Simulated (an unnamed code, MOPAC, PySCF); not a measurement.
System: C$_{4}$H$_{5}$, net charge 0, doublet state. SMILES: C=[C]C=C
Coordinates optimised at B3LYP-D3(BJ)/def2-TZVP (unnamed code):
```xyz
9

C      0.8696     1.6652    -0.1227
C      0.1066     0.6301     0.0387
C     -0.6871    -0.4439     0.2069
C     -0.3428    -1.7568    -0.0904
H      1.5364     2.0155     0.6625
H      0.8806     2.2317    -1.0515
H     -1.6792    -0.2534     0.6105
H      0.6296    -2.0016    -0.4934
H     -1.0451    -2.5599     0.0769
```
Charge 0, spin multiplicity 2.

Unscaled harmonic wavenumbers (cm⁻¹) in rising order, each level at the stationary point that it reaches from this structure (no distance between atoms moves by over 0.3 Å); the order of modes can differ between levels, and a negative number is imaginary. B3LYP-D3(BJ)/def2-TZVP (PySCF, at the structure above): 206, 214, 496, 527, 576, 751, 890, 912, 937, 985, 1094, 1199, 1382, 1455, 1499, 1908, 3076, 3118, 3133, 3160, 3258.

AM1 (MOPAC): 225, 242, 390, 454, 585, 875, 898, 945, 964, 999, 1143, 1279, 1365, 1408, 1481, 2056, 3127, 3135, 3182, 3201, 3224. Zero-point energy 44.6 against 44.0 kcal/mol; where all levels lie over 400 cm⁻¹, the wavenumbers are on average 1.017 times those of B3LYP-D3(BJ)/def2-TZVP.

PM3 (MOPAC): 213, 218, 380, 446, 557, 821, 837, 865, 916, 948, 1048, 1183, 1265, 1324, 1442, 1996, 3020, 3096, 3101, 3142, 3161. Zero-point energy 42.9 against 44.0 kcal/mol; where all levels lie over 400 cm⁻¹, the wavenumbers are on average 0.969 times those of B3LYP-D3(BJ)/def2-TZVP.

HF/3-21G (unnamed code): 134, 212, 474, 542, 590, 800, 888, 980, 993, 1114, 1159, 1239, 1511, 1611, 1631, 1870, 3252, 3300, 3317, 3319, 3414. Zero-point energy 46.3 against 44.0 kcal/mol; where all levels lie over 400 cm⁻¹, the wavenumbers are on average 1.057 times those of B3LYP-D3(BJ)/def2-TZVP.

HF/6-31G* (unnamed code): 97, 210, 469, 533, 572, 748, 895, 956, 960, 1079, 1136, 1246, 1490, 1596, 1627, 1867, 3278, 3323, 3339, 3349, 3435. Zero-point energy 46.0 against 44.0 kcal/mol; where all levels lie over 400 cm⁻¹, the wavenumbers are on average 1.045 times those of B3LYP-D3(BJ)/def2-TZVP.
